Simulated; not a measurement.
Reaction: C2H7N (N-methylmethanamine, SMILES CNC) → CH3 (SMILES [CH3], doublet) + CH4N (SMILES C[NH], doublet) (the C-N bond breaks)
Each species at its own B3LYP-D3(BJ)/def2-TZVP minimum.

Property: bond dissociation energy (enthalpy at 298 K, B3LYP-D3(BJ) rigid-rotor harmonic-oscillator terms), in kcal/mol. Radicals and triplets start from unrestricted determinants; spin-orbit coupling is neglected. CBS(X,Y): correlation extrapolated as X^-3, Hartree-Fock from the larger set. A bracket is a step between two methods taken in the basis named. Functionals run without relativity, which enters their misses. Double hybrids freeze cores in their MP2 part. '+ core + X2C': CCSD(T) terms for core correlation (cc-pwCVTZ) and scalar relativity (cc-pVTZ-DK).

CCSD(T)/CBS(cc-pVTZ,cc-pVQZ) + [CCSDT(Q) - CCSD(T)]/cc-pVDZ + core + X2C gives 81.7 kcal/mol.

What does PBE/def2-TZVPD give here, and how do the other levels compare?

PBE gives 79.2 kcal/mol, 2.5 kcal/mol below it. Differences of the others: r2SCAN/def2-TZVPD -9.5; B3LYP/def2-TZVPD -7.8; PBE0/def2-TZVPD -3.9; wB97M-V/def2-TZVPD -0.3; B2PLYP/def2-TZVPD -4.4; CCSD(T)/CBS(cc-pVTZ,cc-pVQZ) + core + X2C 0.0 kcal/mol. Nearer than PBE: wB97M-V/def2-TZVPD, CCSD(T)/CBS(cc-pVTZ,cc-pVQZ) + core + X2C.
